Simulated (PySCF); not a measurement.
# quartet SiH at 5 levels

Aim: a comparison of 5 runs (UB3LYP/6-31G*, U-wB97M-V/def2-TZVPPD, U-wB97X/def2-TZVPPD, UCAM-B3LYP/def2-TZVPPD, USCS-MP2/def2-TZVPPD) of quartet SiH. The job is set up through a Python script.

Program for the calculation: PySCF 2.14.0.

11 further runs of the same task are left out: 1 that didn't finish, 10 set aside as unsound or not needed. Runs told in other sessions of the task aren't counted.

## Step 1: The molecule

SiH has 2 atoms, charge 0, and is taken as a quartet. As SMILES of the parent species, `[SiH]`. The shape is that of a GFN2-xTB optimisation. That shape belongs to the parent species and isn't relaxed for this state.

Bond lengths: Si1–H2 1.517 Å.

## Step 2: The energy at UB3LYP/6-31G(d) (spherical functions) (run 1)

Contents of geometry.xyz:

```xyz
2

Si     0.000000     0.000000     0.000000
H      0.000000     0.000000     1.516560
```

Contents of run.py:

```python
from pyscf import gto, dft

mol = gto.Mole()
mol.atom = 'geometry.xyz'
mol.max_memory = 1860
mol.spin = 3
mol.verbose = 3
mol.basis = '6-31g*'
mol.build()

calc0 = dft.UKS(mol)
calc0.xc = 'b3lyp'
calc0.conv_tol = 1e-10
calc0.grids.level = 5
calc0.kernel()
if not calc0.converged:
    calc0 = calc0.newton().run(calc0.mo_coeff, calc0.mo_occ)

e_tot = calc0.e_tot
print('Final energy', e_tot)
```

Launch:

```bash
$ OMP_NUM_THREADS=1 python run.py
```

Standard output:

```text
WARN: HOMO -0.127275671190501 >= LUMO -0.262125858360827

WARN: HOMO -0.216352117171682 >= LUMO -0.220255722546895

converged SCF energy = -289.91861816815  <S^2> = 3.7511304  2S+1 = 4.0005652
Final energy -289.9186181681498
```

It took 1.8 s on 1 thread of Arm Neoverse V2, shared host; peak memory 0.18 GiB.

## Step 3: A single-point energy at U-wB97M-V/def2-TZVPPD (run 2)

Contents of input.xyz:

```xyz
2
HSi
Si     0.000000     0.000000     0.000000
H      0.000000     0.000000     1.516560
```

Contents of input.py:

```python
from pyscf import gto, dft

mol = gto.M(
    atom='input.xyz',
    spin=3,
    verbose=3,
    max_memory=1860,
    basis='def2-tzvppd',
)

mf = dft.UKS(mol, xc='wb97m-v')
mf.conv_tol = 1e-10
mf.nlcgrids.level = 1
mf.grids.level = 5
mf.kernel()
if not mf.converged:
    mf = mf.newton().run(mf.mo_coeff, mf.mo_occ)

energy = mf.e_tot
print('Final energy', energy)
```

Launch:

```bash
$ OMP_NUM_THREADS=1 python input.py
```

Standard output:

```text
WARN: HOMO -0.0956430859898163 >= LUMO -0.266095416597494

converged SCF energy = -289.895074293164  <S^2> = 3.7513422  2S+1 = 4.000671
Final energy -289.8950742931638
```

It took 15 s on 1 thread of Arm Neoverse V2, shared host; peak memory 0.35 GiB.

## Step 4: A single-point energy at U-wB97X/def2-TZVPPD (run 3)

Contents of start.xyz:

```xyz
2

Si     0.000000     0.000000     0.000000
H      0.000000     0.000000     1.516560
```

Contents of input.py:

```python
from pyscf import gto, dft

system = gto.M(
    atom='start.xyz',
    charge=0,
    spin=3,
    max_memory=1860,
    basis='def2-tzvppd',
    verbose=3,
)

myscf = dft.UKS(system, xc='wb97x')
myscf.conv_tol = 1e-10
myscf.grids.level = 5
myscf.kernel()
if not myscf.converged:
    myscf = myscf.newton().run(myscf.mo_coeff, myscf.mo_occ)

e_final = myscf.e_tot
print('E = %.10f Eh' % e_final)
```

Launch:

```bash
$ OMP_NUM_THREADS=1 python input.py
```

Standard output:

```text
WARN: HOMO -0.101030812311433 >= LUMO -0.274199664932647

converged SCF energy = -289.909558060082  <S^2> = 3.7516136  2S+1 = 4.0008067
E = -289.9095580601 Eh
```

Wall time 5.7 s (1 thread of Arm Neoverse V2, shared host); peak memory 0.31 GiB.

Run 4 isn't shown in full; the table further down has it.

## Step 5: The energy at USCS-MP2/def2-TZVPPD (run 5)

Contents of run.py:

```python
from pyscf import gto, scf, mp

mol = gto.M(
    atom='Si 0.000000 0.000000 0.000000; H 0.000000 0.000000 1.516560',
    max_memory=1860,
    charge=0,
    verbose=3,
    basis='def2-tzvppd',
    spin=3,
)

hf = scf.UHF(mol)
hf.conv_tol = 1e-10
hf.kernel()
if not hf.converged:
    hf = hf.newton().run(hf.mo_coeff, hf.mo_occ)

pt = mp.MP2(hf, frozen=5).run()
etot = hf.e_tot + 1.2 * pt.e_corr_os + pt.e_corr_ss / 3
print('Final energy', etot)
```

Launch:

```bash
$ OMP_NUM_THREADS=1 python run.py
```

Standard output:

```text
WARN: HOMO -0.0641451115573039 >= LUMO -0.253279645346479

converged SCF energy = -289.398237171874  <S^2> = 3.7529482  2S+1 = 4.0014738
E(UMP2) = -289.46033361439  E_corr = -0.0620964425160292
E(SCS-UMP2) = -289.457589811748  E_corr = -0.0593526398739968
Final energy -289.45758981174777
```

Wall time 1.1 s (1 thread of Arm Neoverse V2, shared host); peak memory 0.14 GiB.

## Step 6: Overview of the runs

| run | level | nlc grid | integration grid | energy (Eh) | dipole moment (D) of the reference | HOMO energy (eV) | LUMO energy (eV) | wall time |
| --- | --- | --- | --- | --- | --- | --- | --- | --- |
| 1 | UB3LYP/6-31G* (spherical functions) | – | 5 | -289.918618 | 0.05 | -5.49 | -5.25 | 1.8 s |
| 2 | U-wB97M-V/def2-TZVPPD | 1 | 5 | -289.895074 | 0.00 | -7.62 | -2.85 | 15 s |
| 3 | U-wB97X/def2-TZVPPD | – | 5 | -289.909558 | 0.07 | -8.01 | -3.38 | 5.7 s |
| 4 | UCAM-B3LYP/def2-TZVPPD | – | 5 | -289.925890 | 0.02 | -6.98 | -3.97 | 6 s |
| 5 | USCS-MP2/def2-TZVPPD | – | – | -289.457590 | 0.15 | -8.73 | -0.56 | 1.1 s |

## Step 7: Summary of results

| quantity | value |
| --- | --- |
| run 5: total energy | -289.45759 Eh |
| run 5: dipole moment (Hartree–Fock density) | 0.15 D |
| run 5: HOMO energy (Hartree–Fock orbitals) (highest over α and β) | -8.73 eV |
| run 5: LUMO energy (Hartree–Fock orbitals) (lowest over α and β) | -0.56 eV |
| run 5: correlation energy (5 core orbitals frozen) | -59.4 mEh |
| run 5: ⟨S²⟩ of the reference determinant | 3.753 |

**Reading.** Over runs 1, 2, 3, 4 the dipole moment (its size) runs from 0.00 D (U-wB97M-V/def2-TZVPPD) to 0.07 D (U-wB97X/def2-TZVPPD). Totals of different functionals can't be ranked against each other. All runs together took 29 s, the longest 15 s.
